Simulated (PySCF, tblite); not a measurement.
# CHS radical: changes of charge, part 3 of 4

tblite 0.8.0 and PySCF 2.14.0. Atoms count from 0. Earlier steps stand in the parts before.

## 27. Harmonic vibrations (CHS− (triplet)): PBE0-D3(BJ)/ma-def2-SVP

Job settings and geometry (Å):

```
{"job": {"xc": "PBE0", "basis": "ma-def2-SVP", "d3": "d3bj", "grid": 2, "kind": "hessian"}, "charge": -1, "multiplicity": 3}
C     -0.147194     0.132013    -0.380805
S      1.252796     0.303464     0.505947
H     -1.061585    -0.446330    -0.176339
```

Log:

```text
coarse grid: 3336 points
cycle   1  E = -436.4067829604  dE = -3.045e-03  |g| = 2.048e-01  |ddm| = 1.493e+00
cycle   2  E = -436.3978596993  dE =  8.923e-03  |g| = 2.690e-01  |ddm| = 1.019e+00
cycle   3  E = -436.4454654824  dE = -4.761e-02  |g| = 4.962e-02  |ddm| = 5.053e-01
cycle   4  E = -436.4468147466  dE = -1.349e-03  |g| = 3.045e-02  |ddm| = 9.434e-02
cycle   5  E = -436.4474513374  dE = -6.366e-04  |g| = 4.582e-03  |ddm| = 4.748e-02
cycle   6  E = -436.4474872312  dE = -3.589e-05  |g| = 1.828e-03  |ddm| = 1.743e-02
cycle   7  E = -436.4474931529  dE = -5.922e-06  |g| = 3.448e-04  |ddm| = 7.126e-03
final grid: 28328 points
cycle   8  E = -436.4893472263  dE = -4.325e-06  |g| = 2.993e-03  |ddm| = 1.255e-02
cycle   9  E = -436.4893362207  dE =  1.101e-05  |g| = 5.210e-03  |ddm| = 8.617e-03
cycle  10  E = -436.4893525737  dE = -1.635e-05  |g| = 4.020e-04  |ddm| = 6.078e-03
cycle  11  E = -436.4893526861  dE = -1.125e-07  |g| = 1.140e-04  |ddm| = 7.611e-04
cycle  12  E = -436.4893526976  dE = -1.144e-08  |g| = 5.115e-05  |ddm| = 2.433e-04
cycle  13  E = -436.4893527004  dE = -2.803e-09  |g| = 7.299e-06  |ddm| = 1.807e-04
cycle  14  E = -436.4893527005  dE = -1.130e-10  |g| = 2.118e-06  |ddm| = 3.310e-05
cycle  15  E = -436.4893527005  dE = -7.162e-12  |g| = 5.112e-07  |ddm| = 1.099e-05
converged SCF energy = -436.4893527005

mode    cm-1
  1     838.5
  2     955.8
  3    3107.6
ZPE 29.320  H(298)-E 39.529  G(298)-E -32.268 kJ/mol  S 240.81 J/(mol K)
```

It took 8.9 s on 1 thread of Arm Neoverse V2, shared host; peak memory 0.52 GiB.

Zero-point energy 29.32 kJ/mol (xTB gave 28.11).

## 28. Single point (CHS radical): wB97X-D3(BJ)/ma-def2-TZVP

Geometry: PBE0-D3(BJ)/ma-def2-SVP, that of another charge or spin state.

Job settings and geometry (Å):

```
{"job": {"kind": "sp", "xc": "wB97X", "basis": "ma-def2-TZVP", "d3": "d3bj", "grid": 2}, "charge": 0, "multiplicity": 2}
C     -0.147194     0.132013    -0.380805
S      1.252796     0.303464     0.505947
H     -1.061585    -0.446330    -0.176339
```

Log:

```text
coarse grid: 3336 points
cycle   1  E = -436.7958756505  dE = -3.611e-02  |g| = 2.550e-01  |ddm| = 9.803e-01
cycle   2  E = -436.7579811338  dE =  3.789e-02  |g| = 4.030e-01  |ddm| = 4.240e-01
cycle   3  E = -436.8421519543  dE = -8.417e-02  |g| = 2.763e-02  |ddm| = 2.371e-01
cycle   4  E = -436.8427794481  dE = -6.275e-04  |g| = 9.375e-03  |ddm| = 3.880e-02
cycle   5  E = -436.8429162085  dE = -1.368e-04  |g| = 3.339e-03  |ddm| = 2.239e-02
cycle   6  E = -436.8429501912  dE = -3.398e-05  |g| = 1.821e-03  |ddm| = 1.082e-02
cycle   7  E = -436.8429671509  dE = -1.696e-05  |g| = 1.300e-03  |ddm| = 5.998e-03
cycle   8  E = -436.8429803753  dE = -1.322e-05  |g| = 9.015e-04  |ddm| = 5.259e-03
cycle   9  E = -436.8429903891  dE = -1.001e-05  |g| = 4.746e-04  |ddm| = 6.428e-03
cycle  10  E = -436.8429929240  dE = -2.535e-06  |g| = 2.152e-04  |ddm| = 3.773e-03
final grid: 28328 points
cycle  11  E = -436.8443695722  dE = -8.069e-06  |g| = 1.924e-03  |ddm| = 8.468e-03
cycle  12  E = -436.8443684895  dE =  1.083e-06  |g| = 2.529e-03  |ddm| = 2.686e-03
cycle  13  E = -436.8443717729  dE = -3.283e-06  |g| = 2.266e-04  |ddm| = 1.608e-03
cycle  14  E = -436.8443719392  dE = -1.663e-07  |g| = 1.736e-04  |ddm| = 4.064e-04
cycle  15  E = -436.8443720815  dE = -1.423e-07  |g| = 1.317e-04  |ddm| = 4.025e-04
cycle  16  E = -436.8443722955  dE = -2.140e-07  |g| = 6.615e-05  |ddm| = 9.111e-04
cycle  17  E = -436.8443723590  dE = -6.349e-08  |g| = 2.263e-05  |ddm| = 6.599e-04
cycle  18  E = -436.8443723633  dE = -4.354e-09  |g| = 1.030e-05  |ddm| = 1.575e-04
converged SCF energy = -436.8443723633
```

It took 1.9 s on 1 thread of Arm Neoverse V2, shared host.

## 29. Single point (CHS− (triplet)): wB97X-D3(BJ)/ma-def2-TZVP

Geometry: PBE0-D3(BJ)/ma-def2-SVP.

Job settings and geometry (Å):

```
{"job": {"kind": "sp", "xc": "wB97X", "basis": "ma-def2-TZVP", "d3": "d3bj", "grid": 2}, "charge": -1, "multiplicity": 3}
C     -0.147194     0.132013    -0.380805
S      1.252796     0.303464     0.505947
H     -1.061585    -0.446330    -0.176339
```

Log:

```text
coarse grid: 3336 points
cycle   1  E = -436.8342934934  dE = -7.453e-02  |g| = 1.937e-01  |ddm| = 1.071e+00
cycle   2  E = -436.8620742151  dE = -2.778e-02  |g| = 1.374e-01  |ddm| = 5.390e-01
cycle   3  E = -436.8713718318  dE = -9.298e-03  |g| = 2.777e-02  |ddm| = 1.449e-01
cycle   4  E = -436.8719295011  dE = -5.577e-04  |g| = 1.394e-02  |ddm| = 4.520e-02
cycle   5  E = -436.8721135274  dE = -1.840e-04  |g| = 7.357e-03  |ddm| = 2.784e-02
cycle   6  E = -436.8721710330  dE = -5.751e-05  |g| = 1.825e-03  |ddm| = 1.543e-02
cycle   7  E = -436.8721823390  dE = -1.131e-05  |g| = 7.413e-04  |ddm| = 9.800e-03
cycle   8  E = -436.8721844655  dE = -2.126e-06  |g| = 2.805e-04  |ddm| = 4.192e-03
final grid: 28328 points
cycle   9  E = -436.8737310615  dE = -9.272e-06  |g| = 1.512e-03  |ddm| = 8.231e-03
cycle  10  E = -436.8737315625  dE = -5.010e-07  |g| = 1.383e-03  |ddm| = 2.227e-03
cycle  11  E = -436.8737325113  dE = -9.488e-07  |g| = 2.447e-04  |ddm| = 1.035e-03
cycle  12  E = -436.8737326370  dE = -1.257e-07  |g| = 1.406e-04  |ddm| = 7.029e-04
cycle  13  E = -436.8737326891  dE = -5.211e-08  |g| = 6.358e-05  |ddm| = 4.297e-04
cycle  14  E = -436.8737327091  dE = -1.998e-08  |g| = 1.927e-05  |ddm| = 4.177e-04
cycle  15  E = -436.8737327110  dE = -1.940e-09  |g| = 7.414e-06  |ddm| = 1.154e-04
converged SCF energy = -436.8737327110
```

Run time: 1.8 s. Hardware: 1 thread of Arm Neoverse V2, shared host.

## 30. Single point (CHS− (triplet)): wB97X-D3(BJ)/ma-def2-TZVP in acetonitrile

Geometry: PBE0-D3(BJ)/ma-def2-SVP.

Job settings and geometry (Å):

```
{"job": {"kind": "sp", "xc": "wB97X", "basis": "ma-def2-TZVP", "d3": "d3bj", "grid": 2, "solvent": "acetonitrile"}, "charge": -1, "multiplicity": 3}
C     -0.147194     0.132013    -0.380805
S      1.252796     0.303464     0.505947
H     -1.061585    -0.446330    -0.176339
```

Log:

```text
final grid: 28328 points
cycle   1  E = -436.9705686786  dE = -2.219e-03  |g| = 1.735e-02  |ddm| = 2.176e-01
cycle   2  E = -436.9708427413  dE = -2.741e-04  |g| = 8.937e-03  |ddm| = 7.139e-02
cycle   3  E = -436.9708986786  dE = -5.594e-05  |g| = 2.674e-03  |ddm| = 2.122e-02
cycle   4  E = -436.9709125549  dE = -1.388e-05  |g| = 1.393e-03  |ddm| = 1.884e-02
cycle   5  E = -436.9709144048  dE = -1.850e-06  |g| = 4.568e-04  |ddm| = 3.490e-03
cycle   6  E = -436.9709151831  dE = -7.783e-07  |g| = 2.476e-04  |ddm| = 2.160e-03
cycle   7  E = -436.9709154745  dE = -2.914e-07  |g| = 8.558e-05  |ddm| = 1.393e-03
cycle   8  E = -436.9709155069  dE = -3.234e-08  |g| = 2.650e-05  |ddm| = 4.861e-04
cycle   9  E = -436.9709155101  dE = -3.179e-09  |g| = 1.046e-05  |ddm| = 1.348e-04
converged SCF energy = -436.9709155101
```

Run time: 1.6 s. Hardware: 1 thread of Arm Neoverse V2, shared host.

## 31. Changes of charge: wB97X-D3(BJ)/ma-def2-TZVP

This step combines the energies above: geometries from PBE0-D3(BJ)/ma-def2-SVP, zero-point and thermal terms from PBE0-D3(BJ)/ma-def2-SVP.

Job settings and geometry (Å):

```
{"job": {"kind": "rx", "dirs": [1, -1], "geom": {"xc": "PBE0", "basis": "ma-def2-SVP", "d3": "d3bj", "grid": 1}, "hess": 1, "level": {"xc": "wB97X", "basis": "ma-def2-TZVP", "d3": "d3bj", "solvents": ["acetonitrile"]}}, "charge": 0, "multiplicity": 2}
C     -0.096190     0.105651    -0.356068
S      1.176058     0.296118     0.530940
H     -1.057480    -0.407172    -0.200400
```

Output (the driver's rows laid out field by field):

```text
ionisation and electron attachment, wB97X-D3(BJ)/ma-def2-TZVP // PBE0-D3(BJ)/ma-def2-SVP

row 1
  change                  oxidation
  charge                  1
  multiplicity            1
  vertical_ev             8.7341
  vertical_s2             0.0
  formula                 CHS
  smiles                  C#[S+]
  kept                    yes
  pieces                  1
  point_group             Cinfv
  adiabatic_electronic_ev 7.7325
  adiabatic_ev            7.8015
  free_energy_ev          7.8592
  s2                      0.0
  bonds_moved             0 1 1.563 1.478
  charge_moved            1 S 0.604; 0 C 0.272; 2 H 0.124
  vertical_back_ev        7.3463
  relaxation_parent_ev    0.3861
  relaxation_ion_ev       1.0016
  reorganisation_ev       1.3877
  solution                solvent acetonitrile, absolute_potential_v 5.0183, solvation_parent_kj -7.22, solvation_ion_kj -281.33

row 2
  change                  oxidation
  charge                  1
  multiplicity            3
  vertical_ev             11.3992
  vertical_s2             2.006
  not_relaxed             yes

row 3
  change                  reduction
  charge                  -1
  multiplicity            1
  vertical_ev             0.3549
  vertical_s2             0.0
  formula                 CHS
  smiles                  [CH-]=S
  kept                    yes
  pieces                  1
  point_group             Cs
  adiabatic_electronic_ev 0.912
  adiabatic_ev            0.9373
  free_energy_ev          0.9304
  s2                      0.0
  bonds_moved             0 1 1.563 1.68; 0 2 1.101 1.128
  charge_moved            1 S -0.58; 0 C -0.312; 2 H -0.108
  vertical_back_ev        1.4784
  relaxation_parent_ev    0.5664
  relaxation_ion_ev       0.5571
  reorganisation_ev       1.1235
  solution                solvent acetonitrile, absolute_potential_v 3.5202, solvation_parent_kj -7.22, solvation_ion_kj -257.1

row 4
  change                  reduction
  charge                  -1
  multiplicity            3
  vertical_ev             0.3685
  vertical_s2             2.014
  formula                 CHS
  kept                    yes
  pieces                  1
  point_group             Cs
  adiabatic_electronic_ev 0.5057
  adiabatic_ev            0.5258
  free_energy_ev          0.5406
  s2                      2.015
  bonds_moved             0 1 1.563 1.666
  spin_on                 0 C 1.485; 1 S 0.508
  charge_moved            1 S -0.581; 0 C -0.339; 2 H -0.08
  vertical_back_ev        0.7989
  relaxation_parent_ev    0.2932
  relaxation_ion_ev       0.1373
  reorganisation_ev       0.4305
  solution                solvent acetonitrile, absolute_potential_v 3.1103, solvation_parent_kj -7.22, solvation_ion_kj -255.15
```

Run time: 60 s. Hardware: 1 thread of Arm Neoverse V2, shared host.

Energy taken up on oxidation, or given off on reduction (eV; adiabatic with zero-point energy):

```tsv
change	product	vertical	adiabatic	free energy	reorganisation	⟨S²⟩
oxidation (multiplicity 1)	C#[S+]	8.73	7.80	7.86	1.39	0.00
oxidation (multiplicity 3)	–	11.40	–	–	–	–
reduction (multiplicity 1)	[CH-]=S	0.35	0.94	0.93	1.12	0.00
reduction (multiplicity 3)	CHS, multiplicity 3	0.37	0.53	0.54	0.43	2.02
```

On oxidation to multiplicity 1 charge changes most on S1 (+0.60 e), C0 (+0.27 e), H2 (+0.12 e); the bond C0–S1 goes from 1.563 to 1.478 Å; the absolute potential is 5.02 V in acetonitrile.

On reduction to multiplicity 1 charge changes most on S1 (-0.58 e), C0 (-0.31 e), H2 (-0.11 e); the bond C0–S1 goes from 1.563 to 1.680 Å; the absolute potential is 3.52 V in acetonitrile.

On reduction to multiplicity 3 charge changes most on S1 (-0.58 e), C0 (-0.34 e), H2 (-0.08 e); the spin sits on C0 (1.49), S1 (0.51); the bond C0–S1 goes from 1.563 to 1.666 Å; the absolute potential is 3.11 V in acetonitrile.

## 32. Single point (CHS+): wB97X-D3(BJ)/def2-SV(P)

Geometry: PBE0-D3(BJ)/ma-def2-SVP, that of another charge or spin state.

Job settings and geometry (Å):

```
{"job": {"kind": "sp", "xc": "wB97X", "basis": "def2-SV(P)", "d3": "d3bj", "grid": 2}, "charge": 1, "multiplicity": 1}
C     -0.096190     0.105651    -0.356068
S      1.176058     0.296118     0.530940
H     -1.057480    -0.407172    -0.200400
```

Log:

```text
coarse grid: 3336 points
cycle   1  E = -436.2067455553  dE =  4.712e-01  |g| = 5.214e-01  |ddm| = 1.797e+00
cycle   2  E = -436.0876745914  dE =  1.191e-01  |g| = 9.066e-01  |ddm| = 1.113e+00
cycle   3  E = -436.3030170314  dE = -2.153e-01  |g| = 5.180e-02  |ddm| = 6.999e-01
cycle   4  E = -436.3037153629  dE = -6.983e-04  |g| = 1.734e-02  |ddm| = 6.830e-02
cycle   5  E = -436.3038169251  dE = -1.016e-04  |g| = 2.731e-03  |ddm| = 2.796e-02
cycle   6  E = -436.3038263070  dE = -9.382e-06  |g| = 1.153e-03  |ddm| = 8.716e-03
final grid: 28328 points
cycle   7  E = -436.3474093553  dE = -1.779e-06  |g| = 3.335e-03  |ddm| = 8.635e-03
cycle   8  E = -436.3474045566  dE =  4.799e-06  |g| = 5.588e-03  |ddm| = 7.143e-03
cycle   9  E = -436.3474131118  dE = -8.555e-06  |g| = 3.173e-04  |ddm| = 4.476e-03
cycle  10  E = -436.3474133214  dE = -2.096e-07  |g| = 1.507e-04  |ddm| = 1.069e-03
cycle  11  E = -436.3474133783  dE = -5.688e-08  |g| = 3.620e-05  |ddm| = 7.519e-04
cycle  12  E = -436.3474133803  dE = -2.017e-09  |g| = 7.585e-06  |ddm| = 1.557e-04
converged SCF energy = -436.3474133803
```

It took 0.4 s on 1 thread of Arm Neoverse V2, shared host.

Energy -436.347413 Eh. This run belongs to a set with a faulty input, which the set's summary names.

## 33. Single point (CHS radical): wB97X-D3(BJ)/def2-SV(P)

Geometry: PBE0-D3(BJ)/ma-def2-SVP, that of another charge or spin state.

Job settings and geometry (Å):

```
{"job": {"kind": "sp", "xc": "wB97X", "basis": "def2-SV(P)", "d3": "d3bj", "grid": 2}, "charge": 0, "multiplicity": 2}
C     -0.100047    -0.035950    -0.058407
S      1.238033     0.345034     0.441648
H     -1.092312    -0.319391    -0.433668
```

Log:

```text
coarse grid: 3336 points
cycle   1  E = -436.5884607373  dE =  2.320e-01  |g| = 1.513e-01  |ddm| = 1.462e+00
cycle   2  E = -436.5919299849  dE = -3.469e-03  |g| = 1.686e-01  |ddm| = 3.242e-01
cycle   3  E = -436.6068107986  dE = -1.488e-02  |g| = 1.287e-02  |ddm| = 1.578e-01
cycle   4  E = -436.6070194272  dE = -2.086e-04  |g| = 3.839e-03  |ddm| = 2.877e-02
cycle   5  E = -436.6070434303  dE = -2.400e-05  |g| = 1.646e-03  |ddm| = 8.588e-03
cycle   6  E = -436.6070496833  dE = -6.253e-06  |g| = 9.297e-04  |ddm| = 3.750e-03
final grid: 28328 points
cycle   7  E = -436.6506244181  dE = -5.854e-06  |g| = 1.492e-03  |ddm| = 5.676e-03
cycle   8  E = -436.6506262809  dE = -1.863e-06  |g| = 1.449e-03  |ddm| = 2.861e-03
cycle   9  E = -436.6506278429  dE = -1.562e-06  |g| = 5.454e-04  |ddm| = 1.471e-03
cycle  10  E = -436.6506294983  dE = -1.655e-06  |g| = 2.803e-04  |ddm| = 2.396e-03
cycle  11  E = -436.6506300435  dE = -5.452e-07  |g| = 9.307e-05  |ddm| = 1.813e-03
cycle  12  E = -436.6506300951  dE = -5.155e-08  |g| = 2.489e-05  |ddm| = 6.229e-04
cycle  13  E = -436.6506300976  dE = -2.504e-09  |g| = 7.292e-06  |ddm| = 1.256e-04
converged SCF energy = -436.6506300976
```

Wall time 0.68 s (1 thread of Arm Neoverse V2, shared host).

Energy -436.650630 Eh. This run belongs to a set with a faulty input, which the set's summary names.

## 34. Single point (CHS+, C#[S+]): wB97X-D3(BJ)/def2-SV(P)

Geometry: PBE0-D3(BJ)/ma-def2-SVP.

Job settings and geometry (Å):

```
{"job": {"kind": "sp", "xc": "wB97X", "basis": "def2-SV(P)", "d3": "d3bj", "grid": 2}, "charge": 1, "multiplicity": 1}
C     -0.100047    -0.035950    -0.058407
S      1.238033     0.345034     0.441648
H     -1.092312    -0.319391    -0.433668
```

Log:

```text
coarse grid: 3336 points
cycle   1  E = -436.2644315434  dE =  5.560e-01  |g| = 4.619e-01  |ddm| = 1.820e+00
cycle   2  E = -436.2268070333  dE =  3.762e-02  |g| = 6.590e-01  |ddm| = 8.990e-01
cycle   3  E = -436.3384259447  dE = -1.116e-01  |g| = 4.713e-02  |ddm| = 5.281e-01
cycle   4  E = -436.3389817410  dE = -5.558e-04  |g| = 1.301e-02  |ddm| = 6.872e-02
cycle   5  E = -436.3390311552  dE = -4.941e-05  |g| = 1.528e-03  |ddm| = 2.254e-02
cycle   6  E = -436.3390325615  dE = -1.406e-06  |g| = 4.517e-04  |ddm| = 5.271e-03
final grid: 28328 points
cycle   7  E = -436.3824758292  dE = -1.547e-06  |g| = 2.414e-03  |ddm| = 7.820e-03
cycle   8  E = -436.3824742463  dE =  1.583e-06  |g| = 3.457e-03  |ddm| = 4.576e-03
cycle   9  E = -436.3824774230  dE = -3.177e-06  |g| = 7.243e-05  |ddm| = 2.853e-03
cycle  10  E = -436.3824774249  dE = -1.852e-09  |g| = 2.862e-05  |ddm| = 1.681e-04
converged SCF energy = -436.3824774249
```

Run time: 0.31 s. Hardware: 1 thread of Arm Neoverse V2, shared host.

Energy -436.382477 Eh. This run belongs to a set with a faulty input, which the set's summary names.

## 35. Single point (CHS+ (triplet)): wB97X-D3(BJ)/def2-SV(P)

Geometry: PBE0-D3(BJ)/ma-def2-SVP, that of another charge or spin state.

Job settings and geometry (Å):

```
{"job": {"kind": "sp", "xc": "wB97X", "basis": "def2-SV(P)", "d3": "d3bj", "grid": 2}, "charge": 1, "multiplicity": 3}
C     -0.096190     0.105651    -0.356068
S      1.176058     0.296118     0.530940
H     -1.057480    -0.407172    -0.200400
```

Log:

```text
coarse grid: 3336 points
cycle   1  E = -436.1326484375  dE =  5.453e-01  |g| = 2.982e-01  |ddm| = 1.440e+00
cycle   2  E = -436.1767024558  dE = -4.405e-02  |g| = 2.080e-01  |ddm| = 5.722e-01
cycle   3  E = -436.2006933522  dE = -2.399e-02  |g| = 4.970e-02  |ddm| = 2.332e-01
cycle   4  E = -436.2028222469  dE = -2.129e-03  |g| = 1.618e-02  |ddm| = 7.406e-02
cycle   5  E = -436.2035055778  dE = -6.833e-04  |g| = 7.564e-03  |ddm| = 4.211e-02
cycle   6  E = -436.2038161065  dE = -3.105e-04  |g| = 3.549e-03  |ddm| = 3.256e-02
cycle   7  E = -436.2038948618  dE = -7.876e-05  |g| = 9.857e-04  |ddm| = 2.070e-02
cycle   8  E = -436.2038995837  dE = -4.722e-06  |g| = 4.014e-04  |ddm| = 4.920e-03
final grid: 28328 points
cycle   9  E = -436.2476660808  dE = -3.395e-06  |g| = 8.318e-04  |ddm| = 4.839e-03
cycle  10  E = -436.2476666505  dE = -5.697e-07  |g| = 6.715e-04  |ddm| = 1.556e-03
cycle  11  E = -436.2476670227  dE = -3.721e-07  |g| = 2.616e-04  |ddm| = 7.771e-04
cycle  12  E = -436.2476673470  dE = -3.243e-07  |g| = 1.673e-04  |ddm| = 8.693e-04
cycle  13  E = -436.2476675649  dE = -2.179e-07  |g| = 7.282e-05  |ddm| = 1.044e-03
cycle  14  E = -436.2476676089  dE = -4.406e-08  |g| = 1.971e-05  |ddm| = 6.168e-04
cycle  15  E = -436.2476676110  dE = -2.043e-09  |g| = 8.120e-06  |ddm| = 1.082e-04
converged SCF energy = -436.2476676110
```

Run time: 0.69 s. Hardware: 1 thread of Arm Neoverse V2, shared host.

Energy -436.247668 Eh. This run belongs to a set with a faulty input, which the set's summary names.

(Part 3 of 4 ends here.)
